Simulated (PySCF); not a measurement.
# P2H2 (phosphanylidenephosphane) at 5 levels

Wanted: a comparison of 5 runs (PBE0/STO-3G, SVWN5/STO-3G, MP2/STO-3G, UMP2/STO-3G, CCSDT/STO-3G) of P2H2 (phosphanylidenephosphane). 

The calculation is run with PySCF 2.14.0.

8 further runs of the same task are left out: 8 set aside as unsound or not needed.

## Step 1: The molecule

P2H2: 4 atoms, total charge 0, spin state singlet. As SMILES, `[H]/P=P/[H]`. The P1–H3 distance was set to 1.684 Å, away from the relaxed value.

Bond lengths: P1–P2 2.016 Å, P2–H4 1.403 Å. Angles: P1–P2–H4 94.8°. A long bond or contact: P1–H3 1.684 Å.

## Step 2: The energy at PBE0/STO-3G (run 1)

Input file calc.py:

```python
from pyscf import gto, dft

mol = gto.M(
    atom=[
    ('P', (-0.236726, -0.990840, -0.094670)),
    ('P', (-0.187936, 1.016330, -0.271280)),
    ('H', (1.037260, -1.067570, 1.003320)),
    ('H', (-1.249666, 1.080450, -1.186430)),
],
    basis='sto-3g',
    spin=0,
    max_memory=1860,
    verbose=3,
)

calc0 = dft.RKS(mol, xc='pbe0')
calc0.conv_tol = 1e-10
calc0.grids.level = 5
calc0.kernel()
if not calc0.converged:
    calc0 = calc0.newton().run(calc0.mo_coeff, calc0.mo_occ)

energy = calc0.e_tot
print('E = %.10f Eh' % energy)
```

The run is started by

```console
OMP_NUM_THREADS=1 python calc.py
```

The log of the run:

```text
converged SCF energy = -675.850491032178
E = -675.8504910322 Eh
```

It took 1.3 s on 1 thread of AMD EPYC 9R45 (Zen 5), shared host; peak memory 0.2 GiB.

## Step 3: A single-point energy at SVWN5/STO-3G (run 2)

Input file run.py:

```python
from pyscf import gto, dft

molecule = gto.M(
    atom=[
    ('P', (-0.236726, -0.990840, -0.094670)),
    ('P', (-0.187936, 1.016330, -0.271280)),
    ('H', (1.037260, -1.067570, 1.003320)),
    ('H', (-1.249666, 1.080450, -1.186430)),
],
    charge=0,
    basis='sto-3g',
    verbose=3,
    spin=0,
    max_memory=1860,
)

calc0 = dft.RKS(molecule, xc='svwn')
calc0.grids.level = 5
calc0.conv_tol = 1e-10
calc0.kernel()
if not calc0.converged:
    calc0 = calc0.newton().run(calc0.mo_coeff, calc0.mo_occ)

energy = calc0.e_tot
print(f'total energy: {energy:.8f} hartree')
```

The run is started by

```console
OMP_NUM_THREADS=1 python run.py
```

The log of the run:

```text
converged SCF energy = -673.509476822288
total energy: -673.50947682 hartree
```

Run time: 0.96 s. Hardware: 1 thread of AMD EPYC 9R45 (Zen 5), shared host; peak memory 0.14 GiB.

Runs 3 to 4 aren't shown in full; the table further down has their settings and results.

## Step 4: The energy at CCSDT/STO-3G (run 5)

Input file input.py:

```python
from pyscf import gto, scf, cc

system = gto.M(
    atom='''
P   -0.236726  -0.990840  -0.094670
P   -0.187936   1.016330  -0.271280
H    1.037260  -1.067570   1.003320
H   -1.249666   1.080450  -1.186430
''',
    charge=0,
    max_memory=1860,
    basis='sto-3g',
    verbose=3,
)

calc0 = scf.RHF(system)
calc0.conv_tol = 1e-10
calc0.kernel()
if not calc0.converged:
    calc0 = calc0.newton().run(calc0.mo_coeff, calc0.mo_occ)

mycc = cc.CCSDT(calc0, frozen=10)
mycc.kernel()
e_final = mycc.e_tot
print('E = %.10f Eh' % e_final)
```

The run is started by

```console
OMP_NUM_THREADS=1 python input.py
```

The log of the run:

```text
converged SCF energy = -674.884412255213
_make_eris_incore_RCCSDT

WARN: A large `blksize` is being used, which may cause large memory consumption
      for storing contraction intermediates. If memory is sufficient, consider using
      `pyscf.cc.rccsdt_highm.RCCSDT` instead.

WARN: A large `blksize_oovv` is being used, which may cause large memory consumption
      for storing contraction intermediates. If memory is sufficient, consider using
      `pyscf.cc.rccsdt_highm.RCCSDT` instead.

WARN: A large `blksize_oooo` is being used, which may cause large memory consumption
      for storing contraction intermediates. If memory is sufficient, consider using
      `pyscf.cc.rccsdt_highm.RCCSDT` instead.

RCCSDT converged
E(RCCSDT) = -675.0289747851702   E_corr = -0.1445625299577362
E_corr(same-spin) = -0.0100379422664608
E_corr(oppo-spin) = -0.134524587691275
E = -675.0289747852 Eh
```

It took 0.48 s on 1 thread of AMD EPYC 9R45 (Zen 5), shared host; peak memory 0.1 GiB.

## Step 5: Overview of the runs

```csv
run,level,integration grid,frozen core orbitals,energy (Eh),dipole moment (D) of the reference,HOMO energy (eV),LUMO energy (eV),wall time
1,PBE0/STO-3G,5,–,-675.850491,0.41,-3.83,1.29,1.3 s
2,SVWN5/STO-3G,5,–,-673.509477,0.38,-2.50,0.51,0.96 s
3,MP2/STO-3G,–,10,-674.997172,0.44,-5.92,4.92,0.44 s
4,UMP2/STO-3G,–,10,-674.973620,0.43,-6.35,6.71,0.46 s
5,CCSDT/STO-3G,–,10,-675.028975,0.44,-5.92,4.92,0.48 s
```

## Step 6: What came out

| quantity | value |
| --- | --- |
| run 5: total energy | -675.02897 Eh |
| run 5: dipole moment (Hartree–Fock density) | 0.44 D |
| run 5: HOMO energy (Hartree–Fock orbitals) | -5.92 eV |
| run 5: LUMO energy (Hartree–Fock orbitals) | 4.92 eV |
| run 5: HOMO–LUMO gap (Hartree–Fock orbitals) | 10.84 eV |
| run 5: correlation energy (10 core orbitals frozen) | -144.6 mEh |
| run 5: T1 diagnostic | 0.008 |

Totals of different functionals can't be ranked against each other. In runs 1, 2, 3, 4, 5 the basis is minimal, so the values are rough. Spin contamination of the reference: run 4 ⟨S²⟩ = 0.73. Where it is this large, the reference is a mixture of spin states, and values that rest on it are in doubt. All runs together took 3.7 s, the longest 1.3 s.
